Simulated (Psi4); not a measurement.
**C2H4ClF (1-chloro-2-fluoroethane) at revPBE/6-311+G(d,p)**

What is the vertical ionisation energy of C2H4ClF (1-chloro-2-fluoroethane) at revPBE/6-311+G**? The job is set up through a QCSchema input.

Program for the calculation: Psi4 1.11.

3 further runs of the same task are left out: 2 that didn't finish, 1 set aside as unsound or not needed.

### 1 Starting point

The species is C2H4ClF (8 atoms), meant as a singlet with charge 0. As SMILES, `FCCCl`. Geometry: relaxed at PBE0-D4/def2-TZVP. This is one conformer, not always the lowest.

Bond lengths: F1–C2 1.375 Å, C2–C3 1.501 Å, C3–Cl4 1.778 Å, C2–H5 1.093 Å, C2–H6 1.096 Å, C3–H7 1.090 Å, C3–H8 1.091 Å. Some angles: F1–C2–C3 110.9°, C2–C3–Cl4 112.2°, F1–C2–H5 108.3°, F1–C2–H6 108.0°, C3–C2–H5 111.2°, C3–C2–H6 109.0°, C2–C3–H7 110.7°, C2–C3–H8 109.7°, Cl4–C3–H7 107.4°, Cl4–C3–H8 107.5°.

### 2 The energy at revPBE/6-311+G(d,p)

The input, c2h4clf.json:

```json
{
  "schema_name": "qcschema_input",
  "schema_version": 1,
  "molecule": {
    "schema_name": "qcschema_molecule",
    "schema_version": 2,
    "symbols": ["F", "C", "C", "Cl", "H", "H", "H", "H"],
    "geometry": [-2.52652603, 0.94136707, 1.94736277, -0.27128908, 1.26804402, 0.69710107, 0.56776821, -1.15258176, -0.52103529, -1.43492574, -2.05530393, -3.06303818, -0.51761488, 2.76319533, -0.70709772, 1.15201484, 1.85412368, 2.08355533, 0.56085182, -2.69405026, 0.84436743, 2.46972087, -0.92479417, -1.28119652],
    "molecular_charge": 0,
    "molecular_multiplicity": 1,
    "fix_symmetry": "c1",
    "fix_com": true,
    "fix_orientation": true
  },
  "driver": "energy",
  "model": {
    "method": "revpbe",
    "basis": "6-311+G**"
  },
  "keywords": {
    "puream": true,
    "e_convergence": 1e-09,
    "d_convergence": 1e-08,
    "scf_type": "pk",
    "dft_radial_points": 99,
    "dft_spherical_points": 590
  }
}
```

On the command line:

```sh
psi4 --qcschema c2h4clf.json -n 1 --memory 1600MB
```

stdout:

```text
[...]
  Running in c1 symmetry.
[...]
  Nuclear repulsion =  161.672007490821613
[...]
  Multiplicity = 1
[...]
  Nalpha       = 21
  Nbeta        = 21
[...]
    Number of basis functions: 120
[...]
   @RKS iter   1:  -638.22509481061684    1.05637e-02   7.04199e-03 ADIIS/DIIS
[...]
   @RKS iter  12:  -638.57924570407420   -2.84217e-12   4.00417e-09 DIIS
[...]
    Orbital Energies [Eh]
    ---------------------
    Doubly Occupied:
       1A   -100.700938     2A    -24.260311     3A     -9.982702
       4A     -9.962747     5A     -9.183010     6A     -7.004476
       7A     -6.992534     8A     -6.992280     9A     -1.112603
      10A     -0.799711    11A     -0.687395    12A     -0.576846
      13A     -0.472446    14A     -0.462077    15A     -0.433867
      16A     -0.396262    17A     -0.378508    18A     -0.317174
      19A     -0.302593    20A     -0.265047    21A     -0.264191
[...]
  @RKS Final Energy:  -638.57924570407420
   => Energetics <=
    Nuclear Repulsion Energy =            161.6720074908216134
    One-Electron Energy =               -1200.9888890498723413
    Two-Electron Energy =                 451.6617658216929954
    DFT Exchange-Correlation Energy =     -50.9241299667165919
    Empirical Dispersion Energy =           0.0000000000000000
    VV10 Nonlocal Energy =                  0.0000000000000000
    Total Energy =                       -638.5792457040741965
[...]
 Multipole Moments:
 ------------------------------------------------------------------------------------
     Multipole            Electronic (a.u.)      Nuclear  (a.u.)        Total (a.u.)
 ------------------------------------------------------------------------------------
 L = 1.  Multiply by 2.5417464519 to convert [e a0] to [Debye]
 Dipole X            :         42.7157241          -41.6886244            1.0270997
 Dipole Y            :         25.0450157          -24.7766150            0.2684007
 Dipole Z            :         32.7746882          -32.5493609            0.2253273
 Magnitude           :                                                    1.0852396
[...]
```

The result, in JSON:

```text
{
 "driver": "energy",
 "model": {
  "method": "revpbe",
  "basis": "6-311+G**"
 },
 "success": true,
 "return_result": -638.5792457040742,
 "properties": {
  "calcinfo_nbasis": 120,
  "calcinfo_nmo": 120,
  "calcinfo_nalpha": 21,
  "calcinfo_nbeta": 21,
  "calcinfo_natom": 8,
  "nuclear_repulsion_energy": 161.6720074908216,
  "return_energy": -638.5792457040742,
  "scf_one_electron_energy": -1200.9888890498723,
  "scf_two_electron_energy": 451.661765821693,
  "scf_xc_energy": -50.92412996671659,
  "scf_dipole_moment": [1.0270996706458675, 0.2684007091371079, 0.22532727653959483],
  "scf_total_energy": -638.5792457040742,
  "scf_iterations": 12
 }
}
```

Wall time 20 s (1 thread of Intel Xeon 6975P-C (Granite Rapids), shared host); peak memory 0.74 GiB.

### 3 The doublet cation at the same level

The input, input.json:

```json
{
  "schema_name": "qcschema_input",
  "schema_version": 1,
  "molecule": {
    "schema_name": "qcschema_molecule",
    "schema_version": 2,
    "symbols": ["F", "C", "C", "Cl", "H", "H", "H", "H"],
    "geometry": [-2.52652603, 0.94136707, 1.94736277, -0.27128908, 1.26804402, 0.69710107, 0.56776821, -1.15258176, -0.52103529, -1.43492574, -2.05530393, -3.06303818, -0.51761488, 2.76319533, -0.70709772, 1.15201484, 1.85412368, 2.08355533, 0.56085182, -2.69405026, 0.84436743, 2.46972087, -0.92479417, -1.28119652],
    "molecular_charge": 1,
    "molecular_multiplicity": 2,
    "fix_symmetry": "c1",
    "fix_com": true,
    "fix_orientation": true
  },
  "driver": "energy",
  "model": {
    "method": "revpbe",
    "basis": "6-311+G**"
  },
  "keywords": {
    "reference": "uks",
    "puream": true,
    "e_convergence": 1e-09,
    "d_convergence": 1e-08,
    "scf_type": "pk",
    "dft_radial_points": 99,
    "dft_spherical_points": 590,
    "maxiter": 100
  }
}
```

On the command line:

```sh
psi4 --qcschema input.json -n 1 --memory 1600MB
```

stdout:

```text
[...]
  Running in c1 symmetry.
[...]
  Nuclear repulsion =  161.672007490821613
[...]
  Multiplicity = 2
[...]
  Nalpha       = 21
  Nbeta        = 20
[...]
    Number of basis functions: 120
[...]
   @UKS iter   1:  -637.77974656070216    4.55912e-01   7.19963e-03 DIIS/ADIIS
[...]
   @UKS iter  24:  -638.18459064118304   -6.48015e-12   5.86067e-09 DIIS
[...]
   @S^2 Observed:                7.511441666E-01
[...]
    Orbital Energies [Eh]
    ---------------------
    Alpha Occupied:
       1A   -101.018369     2A    -24.516934     3A    -10.229255
       4A    -10.221037     5A     -9.496549     6A     -7.317191
       7A     -7.314413     8A     -7.301817     9A     -1.360259
      10A     -1.084557    11A     -0.949218    12A     -0.820657
      13A     -0.712094    14A     -0.707202    15A     -0.687750
      16A     -0.640856    17A     -0.634557    18A     -0.588257
      19A     -0.552327    20A     -0.537007    21A     -0.535109
    Alpha Virtual:
      22A     -0.267848    23A     -0.189836    24A     -0.173668
      25A     -0.152313    26A     -0.143366    27A     -0.134183
[...]
  @UKS Final Energy:  -638.18459064118304
   => Energetics <=
    Nuclear Repulsion Energy =            161.6720074908216134
    One-Electron Energy =               -1189.7939575425718886
    Two-Electron Energy =                 440.5095763955957864
    DFT Exchange-Correlation Energy =     -50.5722169850286392
    Empirical Dispersion Energy =           0.0000000000000000
    VV10 Nonlocal Energy =                  0.0000000000000000
    Total Energy =                       -638.1845906411830356
[...]
 Multipole Moments:
 ------------------------------------------------------------------------------------
     Multipole            Electronic (a.u.)      Nuclear  (a.u.)        Total (a.u.)
 ------------------------------------------------------------------------------------
 L = 1.  Multiply by 2.5417464519 to convert [e a0] to [Debye]
 Dipole X            :         41.8766440          -41.6886244            0.1880196
 Dipole Y            :         24.2191340          -24.7766150           -0.5574811
 Dipole Z            :         31.5992368          -32.5493609           -0.9501241
 Magnitude           :                                                    1.1175296
[...]
```

The result, in JSON:

```text
{
 "driver": "energy",
 "model": {
  "method": "revpbe",
  "basis": "6-311+G**"
 },
 "success": true,
 "return_result": -638.184590641183,
 "properties": {
  "calcinfo_nbasis": 120,
  "calcinfo_nmo": 120,
  "calcinfo_nalpha": 21,
  "calcinfo_nbeta": 20,
  "calcinfo_natom": 8,
  "nuclear_repulsion_energy": 161.6720074908216,
  "return_energy": -638.184590641183,
  "scf_one_electron_energy": -1189.793957542572,
  "scf_two_electron_energy": 440.5095763955958,
  "scf_xc_energy": -50.57221698502864,
  "scf_dipole_moment": [0.1880195798561104, -0.557481080339727, -0.9501241278258838],
  "scf_total_energy": -638.184590641183,
  "scf_iterations": 24
 }
}
```

Wall time 48 s (1 thread of Intel Xeon 6975P-C (Granite Rapids), shared host); peak memory 0.74 GiB.

### 4 Results

Level: revPBE/6-311+G**.

| quantity | value |
| --- | --- |
| singlet C2H4ClF: total energy | -638.57925 Eh |
| singlet C2H4ClF: dipole moment | 2.76 D |
| singlet C2H4ClF: HOMO energy | -7.19 eV |
| singlet C2H4ClF: LUMO energy | -0.62 eV |
| singlet C2H4ClF: HOMO–LUMO gap | 6.57 eV |
| doublet cation: total energy | -638.18459 Eh |
| doublet cation: HOMO energy (highest over α and β) | -14.33 eV |
| doublet cation: LUMO energy (lowest over α and β) | -14.18 eV |
| doublet cation: ⟨S²⟩ | 0.751 |
| vertical ionisation energy (to the doublet cation) | 10.739 eV |

In words: The vertical ionisation energy comes to 10.74 eV (1036 kJ/mol). −ε(HOMO) before ionisation, 7.19 eV, is 3.55 eV below this ionisation energy.
